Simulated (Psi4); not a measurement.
**One shape, several levels: CH4S (methanethiol)**

Wanted: a comparison of 6 runs (HF/STO-3G, HF/def2-SVP, TPSS/STO-3G, B3LYP/6-311G**, MP2/cc-pVDZ, EOM-CCSD/6-31G*) of CH4S (methanethiol). 

The results are computed with Psi4 1.11.

### Step 1. The structure to begin with

CH4S: 6 atoms, total charge 0, spin state singlet. As SMILES, `CS`. The shape is that of a GFN2-xTB optimisation.

Bond lengths: C1–S2 1.821 Å, C1–H3 1.086 Å, C1–H4 1.085 Å, C1–H5 1.086 Å, S2–H6 1.331 Å. Angles: C1–S2–H6 96.2°, S2–C1–H3 109.7°, S2–C1–H4 106.4°, S2–C1–H5 109.7°, H3–C1–H4 110.0°, H3–C1–H5 111.0°, H4–C1–H5 110.0°.

### Step 2. Energy and forces at HF/STO-3G (run 1)

File calc.dat:

```
memory 1600 mb

molecule {
  C     -0.147600    -0.292240    -0.383640
  S      0.566370     0.045410     1.257020
  H     -1.177690     0.050770    -0.412920
  H     -0.111630    -1.368700    -0.517730
  H      0.446400     0.196670    -1.149940
  H      0.424140     1.368100     1.207200
  units angstrom
  symmetry c1
}

set globals {
  basis STO-3G
  puream true
  e_convergence 1e-09
  d_convergence 1e-08
  scf_type pk
}

E, wfn = gradient('hf', return_wfn=True)
oeprop(wfn, 'QUADRUPOLE', 'LOWDIN_CHARGES', 'DIPOLE', title='HF')
```

Started as:

```sh
$ psi4 calc.dat calc.out -n 1
```

calc.out:

```text
[...]
  Running in c1 symmetry.
[...]
  Nuclear repulsion =   56.414482453776934
[...]
  Multiplicity = 1
[...]
  Nalpha       = 13
  Nbeta        = 13
[...]
    Number of basis functions: 18
[...]
   @RHF iter   1:  -432.86327149956139   -1.60938e+00   1.03945e-02 ADIIS/DIIS
[...]
   @RHF iter   8:  -432.89493024361673   -3.69482e-12   9.85043e-09 DIIS
[...]
    Orbital Energies [Eh]
    ---------------------
    Doubly Occupied:
       1A    -90.738297     2A    -11.043019     3A     -8.640617
       4A     -6.273083     5A     -6.270740     6A     -6.267684
       7A     -0.972146     8A     -0.799370     9A     -0.556143
      10A     -0.548788    11A     -0.455238    12A     -0.362730
      13A     -0.258489
[...]
  @RHF Final Energy:  -432.89493024361673
   => Energetics <=
    Nuclear Repulsion Energy =             56.4144824537769338
    One-Electron Energy =                -712.2461351397582803
    Two-Electron Energy =                 222.9367224423646121
    Total Energy =                       -432.8949302436167272
[...]
  -Total Gradient:
     Atom            X                  Y                   Z
    ------   -----------------  -----------------  -----------------
       1       -0.011187157503    -0.006032266552    -0.026304628756
       2        0.002992260366     0.003125889332     0.007245711898
       3       -0.000124721313     0.001767902214     0.007117337209
       4        0.002532597507    -0.001629458019     0.005235552556
       5        0.005009140728     0.002123157550     0.004859226503
       6        0.000777880218     0.000644775476     0.001846800591
[...]
 Multipole Moments:
 ------------------------------------------------------------------------------------
     Multipole            Electronic (a.u.)      Nuclear  (a.u.)        Total (a.u.)
 ------------------------------------------------------------------------------------
 L = 1.  Multiply by 2.5417464519 to convert [e a0] to [Debye]
 Dipole X            :          1.4763586           -1.6296096           -0.1532510
 Dipole Y            :         -0.1715311            0.3746955            0.2031645
 Dipole Z            :          3.2185572           -3.5157824           -0.2972252
 Magnitude           :                                                    0.3912857
 L = 2.  Multiply by 1.3450342976 to convert [e a0^2] to [Debye ang]
 Quadrupole XX       :        -31.2786902           16.9829327          -14.2957575
 Quadrupole XY       :         -5.8476261            5.9191375            0.0715114
[...]
```

It took 1 s on 1 thread of AMD EPYC 9R45 (Zen 5), shared host; peak memory 0.18 GiB.

### Step 3. The energy at HF/def2-SVP (run 2)

File ch4s.xyz:

```xyz
6
CH4S
C     -0.147600    -0.292240    -0.383640
S      0.566370     0.045410     1.257020
H     -1.177690     0.050770    -0.412920
H     -0.111630    -1.368700    -0.517730
H      0.446400     0.196670    -1.149940
H      0.424140     1.368100     1.207200
```

File job.py:

```python
import psi4

psi4.set_memory(1600000000)
psi4.set_num_threads(1)
psi4.set_output_file('psi4.out', False)

with open('ch4s.xyz') as f:
    atoms = ''.join(f.readlines()[2:])
molecule = psi4.geometry('0 1\n' + atoms + 'symmetry c1\nno_reorient\nno_com')

psi4.set_options({
    'basis': 'def2-SVP',
    'reference': 'rhf',
    'puream': True,
    'e_convergence': 1e-09,
    'd_convergence': 1e-08,
    'scf_type': 'pk',
})

energy_value = psi4.energy("scf", molecule=molecule)
print(f'total energy {energy_value:.8f} hartree = {energy_value * 27.211386:.5f} eV')
```

Started as:

```sh
$ python job.py
```

psi4.out:

```text
[...]
  Running in c1 symmetry.
[...]
  Nuclear repulsion =   56.414482453776934
[...]
  Multiplicity = 1
[...]
  Nalpha       = 13
  Nbeta        = 13
[...]
    Number of basis functions: 52
[...]
   @RHF iter   1:  -437.52235030599815   -3.76027e-01   4.59577e-03 DIIS/ADIIS
[...]
   @RHF iter  10:  -437.56645037583610   -4.88853e-12   8.95198e-09 DIIS
[...]
    Orbital Energies [Eh]
    ---------------------
    Doubly Occupied:
       1A    -91.908629     2A    -11.261086     3A     -8.944202
       4A     -6.632265     5A     -6.630892     6A     -6.628542
       7A     -1.030569     8A     -0.859049     9A     -0.609061
      10A     -0.594263    11A     -0.526994    12A     -0.453655
      13A     -0.352584
[...]
  @RHF Final Energy:  -437.56645037583610
   => Energetics <=
    Nuclear Repulsion Energy =             56.4144824537769338
    One-Electron Energy =                -715.0982813851608171
    Two-Electron Energy =                 221.1173485555477782
    Total Energy =                       -437.5664503758360979
[...]
 Multipole Moments:
 ------------------------------------------------------------------------------------
     Multipole            Electronic (a.u.)      Nuclear  (a.u.)        Total (a.u.)
 ------------------------------------------------------------------------------------
 L = 1.  Multiply by 2.5417464519 to convert [e a0] to [Debye]
 Dipole X            :        -14.9326417           14.6596260           -0.2730157
 Dipole Y            :          1.7119841           -1.4740620            0.2379222
 Dipole Z            :        -32.5606878           32.0064615           -0.5542263
 Magnitude           :                                                    0.6620508
[...]
```

The script printed:

```text
total energy -437.56645038 hartree = -11906.78958 eV
```

It took 1 s on 1 thread of AMD EPYC 9R45 (Zen 5), shared host; peak memory 0.2 GiB.

Runs 3 to 5 aren't shown in full; the table further down has their settings and results.

### Step 4. The excited states at EOM-CCSD/6-31G(d) (Cartesian functions) (run 6)

ch4s.xyz is that of step 3.

File job.py:

```python
import psi4

psi4.set_memory('1600 MB')
psi4.set_num_threads(1)
psi4.set_output_file('output.dat', False)

with open('ch4s.xyz') as f:
    atoms = ''.join(f.readlines()[2:])
geom = psi4.geometry('0 1\n' + atoms + 'symmetry c1')

psi4.set_options({
    'basis': '6-31G*',
    'reference': 'rhf',
    'scf_type': 'pk',
    'roots_per_irrep': [2],
})

E = psi4.properties('eom-ccsd', properties=['oscillator_strength'])
print(f'eom-ccsd energy: {E:.10f} Eh')
for k, v in sorted(psi4.core.scalar_variables().items()):
    print(f'{k:45s} {v:18.10f}')
```

Started as:

```sh
$ python job.py
```

output.dat:

```text
[...]
  Running in c1 symmetry.
[...]
  Nuclear repulsion =   56.414482453776934
[...]
  Multiplicity = 1
[...]
  Nalpha       = 13
  Nbeta        = 13
[...]
    Number of basis functions: 42
[...]
   @RHF iter   1:  -437.65876914755637   -4.21099e-01   5.40984e-03 DIIS/ADIIS
[...]
   @RHF iter  14:  -437.69996044430167   -3.41061e-13   1.90092e-11 DIIS
[...]
    Orbital Energies [Eh]
    ---------------------
    Doubly Occupied:
       1A    -91.938314     2A    -11.259589     3A     -8.950526
       4A     -6.633671     5A     -6.632056     6A     -6.629691
       7A     -1.040883     8A     -0.869118     9A     -0.612376
      10A     -0.596422    11A     -0.531587    12A     -0.457776
      13A     -0.355447
[...]
  @RHF Final Energy:  -437.69996044430167
   => Energetics <=
    Nuclear Repulsion Energy =             56.4144824537769338
    One-Electron Energy =                -715.2139729817533862
    Two-Electron Energy =                 221.0995300836747788
    Total Energy =                       -437.6999604443016665
[...]
 Multipole Moments:
 ------------------------------------------------------------------------------------
     Multipole            Electronic (a.u.)      Nuclear  (a.u.)        Total (a.u.)
 ------------------------------------------------------------------------------------
 L = 1.  Multiply by 2.5417464519 to convert [e a0] to [Debye]
 Dipole X            :          1.3380376           -1.6296096           -0.2915720
 Dipole Y            :         -0.1354173            0.3746955            0.2392782
 Dipole Z            :          2.9209202           -3.5157824           -0.5948621
 Magnitude           :                                                    0.7043645
[...]
      * MP2 total energy                      = -437.967533039644138
[...]
      * CCSD total energy                     = -437.999726642881399
[...]
                     Excitation Energy              Total Energy
[...]
	                   Ground State -> Excited State Transitions
[...]
	                   Ground State -> Excited State Transitions
	                   Excitation Energy          OS       RS        RS     Einstein A
[...]
	                   Excited State -> Excited State Transitions
	                        Excitation Energy          OS       RS        RS     Einstein A
[...]
```

It took 6 s on 1 thread of AMD EPYC 9R45 (Zen 5), shared host; peak memory 0.31 GiB.

The roots found:

| excited state | energy (eV) | strength |
| --- | --- | --- |
| 1 | 6.154 | 0.0000 |
| 2 | 7.914 | 0.0014 |

### Step 5. Overview of the runs

| run | level | task | integrals | integral approximation | energy (Eh) | dipole moment (D) | HOMO energy (eV) | LUMO energy (eV) | wall time |
| --- | --- | --- | --- | --- | --- | --- | --- | --- | --- |
| 1 | HF/STO-3G | gradient | pk | none | -432.894930 | 0.99 | -7.03 | 12.42 | 1 s |
| 2 | HF/def2-SVP | energy | pk | none | -437.566450 | 1.68 | -9.59 | 4.41 | 1 s |
| 3 | TPSS/STO-3G | gradient | pk | none | -433.838707 | 0.94 | -2.07 | 5.66 | 7.2 s |
| 4 | B3LYP/6-311G** | gradient | pk | none | -438.742125 | 1.74 | -6.60 | 0.24 | 6.6 s |
| 5 | MP2/cc-pVDZ (Cholesky decomposition, density fitting for correlation) | energy | cd | Cholesky | -438.020768 | – | -9.60 | 4.30 | 2.2 s |
| 6 | EOM-CCSD/6-31G* (Cartesian functions) | excited | pk | none | -437.999727 | – | -9.67 | 4.77 | 6 s |

### Step 6. Outcome

```
                                    quantity          value
    run 6: ground-state or mean-field energy  -437.99973 Eh
  run 6: HOMO energy (Hartree–Fock orbitals)       -9.67 eV
  run 6: LUMO energy (Hartree–Fock orbitals)        4.77 eV
run 6: HOMO–LUMO gap (Hartree–Fock orbitals)       14.45 eV
                        run 6: T1 diagnostic          0.006
             run 6: lowest excitation energy        6.15 eV
```

Among the runs that give it from their own density at one geometry, the dipole moment runs from 0.94 D (TPSS/STO-3G) to 1.74 D (B3LYP/6-311G**). The two ends differ in method and basis. Among the like runs compared (one geometry, species and surroundings), the HOMO–LUMO gap runs from 6.84 eV (B3LYP/6-311G**) to 19.46 eV (HF/STO-3G). Totals of different functionals can't be ranked against each other. In runs 1, 3 the basis is minimal, so dipoles, gaps and forces are rough. All runs together took 24 s, the longest 7.2 s.
